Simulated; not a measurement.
Total energies of C2H3ClO, SMILES `ClC1CO1`.

```xyz
7

Cl   -0.550   -1.988   -0.459
C    -0.513   -0.236   -0.354
C     0.495    0.426    0.454
O     0.541    0.411   -0.975
H    -1.503    0.179   -0.510
H     1.247   -0.186    0.943
H     0.284    1.393    0.902
```

The species carries charge 0 and has multiplicity 1. The structure was optimised at the PBE0-D4/def2-TZVP level. Basis def2-TZVPP.

RPA on PBE orbitals: Hartree–Fock energy of these orbitals -611.81862 Eh, correlation -1.19848 Eh (frozen core).

| functional | energy without D4 (Eh) | D4 term (kJ/mol) |
| --- | --- | --- |
| revPBE | -613.34355 | -40.5 |
| BLYP | -613.41894 | -26.3 |
| B97M-V | -613.32836 | – |
| B3LYP | -613.48331 | -18.5 |
| r2SCANh | -613.34483 | -2.8 |
| CAM-B3LYP | -613.41317 | -9.4 |
| LC-ωPBE | -613.24993 | – |
| ωB97X-V | -613.35380 | – |
| B2PLYP | -613.21789 | – |
| PBE-QIDH | -613.03668 | – |

Question: Give the same for LDA (SPW92), PBE, r2SCAN, PBE0, r2SCAN0, HSE06 (plane-wave form), BHLYP, ωB97M-V. (Estimate.)

Answer: The calculation gave: 
```
             functional  energy without D4 (Eh)  D4 term (kJ/mol)
            LDA (SPW92)              -610.72783                 –
                    PBE              -613.10462             -11.4
                 r2SCAN              -613.35523              -2.6
                   PBE0              -613.14563              -9.4
                r2SCAN0              -613.33019              -3.1
HSE06 (plane-wave form)              -613.13018              -8.7
                  BHLYP              -613.37639             -13.0
                ωB97M-V              -613.38951                 –
```

B3LYP takes the VWN-RPA correlation (the form of Gaussian; ORCA's B3LYP/G). HSE06 is the plane-wave form, built on full-range PBE exchange. The double hybrids freeze the cores in their second-order part.

LC-ωPBE has ω = 0.4 bohr⁻¹.

Wall times of runs on this molecule (7 atoms): LC-wPBE/def2-TZVPP single point, 1.2 s; PBE0-D4/def2-TZVPP single point, 1.5 s; wB97X-V/def2-TZVPP single point, 3.5 s; wB97M-V/def2-TZVPP single point, 4.8 s; PBE0-D4/def2-TZVP relaxation, 11 s; PBE0-D4/def2-TZVP vibrational analysis, 45 s. They ran on 4 threads (processor not recorded). The program was a development build.
